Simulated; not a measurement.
Geometry (Å), basis cc-pVTZ-DK:
```xyz
6

C     -0.00032    -0.01876     0.11346
C     -0.00367    -0.21793     1.31771
C      0.00343     0.20380    -1.23232
H     -0.00658    -0.39119     2.36539
H      0.93287     0.33015    -1.77074
H     -0.92297     0.25836    -1.78778
```

Output of a run of the program:

```
Functional definition: HF
integrals: 0.39 GiB planned
751 factors; integrals over basis functions are off by at most 1.2e-3 eV
mean field: 0.31 GiB planned
mean field evaluation 1: about -3136.2963 eV, gradient 1.7e1 eV
mean field evaluation 2: about -3136.3005 eV, gradient 1.7e1 eV
mean field evaluation 4: about -3138.3029 eV, gradient 2.9e0 eV
mean field evaluation 8: about -3138.4656 eV, gradient 4.4e-1 eV
mean field evaluation 16: about -3138.4898 eV, gradient 1.4e-6 eV
mean field evaluation 32: about -3127.5622 eV, gradient 9.2e0 eV
mean field evaluation 64: about -3135.0816 eV, gradient 6.7e-2 eV
mean field -3138.48976528 eV, -115.3373715294 hartree, gradient 1.5e-6 eV, S^2 0.959022; 1 other end points of the search recorded, 0 dependent functions left out
determinant -3138.48976528 eV, -115.3373715294 hartree, with singles and doubles -3151.20007067 eV, -115.8044666371 hartree
determinant -3135.08215522 eV, -115.2121441692 hartree, with singles and doubles -3147.74554876 eV, -115.6775152985 hartree
3 core orbitals not correlated
reference -3138.48976528 eV, -115.3373715294 hartree; 8, 7 occupied and 121, 122 virtual orbitals, 751 factors
second order -11.60745656 eV of doubles, -0.00000000 eV of singles
coupled cluster: 0.83 GiB planned
cycle   1  -12.54186393 eV  change    -1.1e0 eV  update   2.4e-2
cycle   2  -12.57899548 eV  change   -3.7e-2 eV  update   5.7e-3
cycle   3  -12.57676047 eV  change    2.2e-3 eV  update   2.6e-3
cycle   4  -12.58062510 eV  change   -3.9e-3 eV  update   1.2e-3
cycle   5  -12.58183003 eV  change   -1.2e-3 eV  update   5.5e-4
cycle   6  -12.58257169 eV  change   -7.4e-4 eV  update   1.9e-4
cycle   7  -12.58279583 eV  change   -2.2e-4 eV  update   6.7e-5
cycle   8  -12.58283371 eV  change   -3.8e-5 eV  update   3.1e-5
cycle   9  -12.58283571 eV  change   -2.0e-6 eV  update   1.5e-5
coupled cluster: 0.83 GiB planned
perturbative correction -0.61065246 eV, -0.0224410641 hartree
Total energy: -3151.68325346 eV, -115.8222232769 hartree
Relativity: scalar
```

Problem. Write an input that produces this run.

Solution. One answer among several that fit: 
Input:
```yaml
crystal:
  periodic: [false, false, false]
  atoms:
    - {symbol: C, position_ang: [-0.00031565, -0.01876434, 0.11346103]}
    - {symbol: C, position_ang: [-0.00366586, -0.21792541, 1.31771454]}
    - {symbol: C, position_ang: [0.00342830, 0.20380299, -1.23232147]}
    - {symbol: H, position_ang: [-0.00658048, -0.39119133, 2.36538959]}
    - {symbol: H, position_ang: [0.93286994, 0.33015230, -1.77073907]}
    - {symbol: H, position_ang: [-0.92297020, 0.25835959, -1.78777517]}
basis:
  gaussian:
    orbitals: cc-pVTZ-DK
magnetization: {spin_polarized: true, initial_magnetization: 1}
correlation: {method: ccsd_t, electrons: outside_noble_gas}
```

The determinant is spin-contaminated: <S^2> is 0.96 against 0.75 for a pure state.
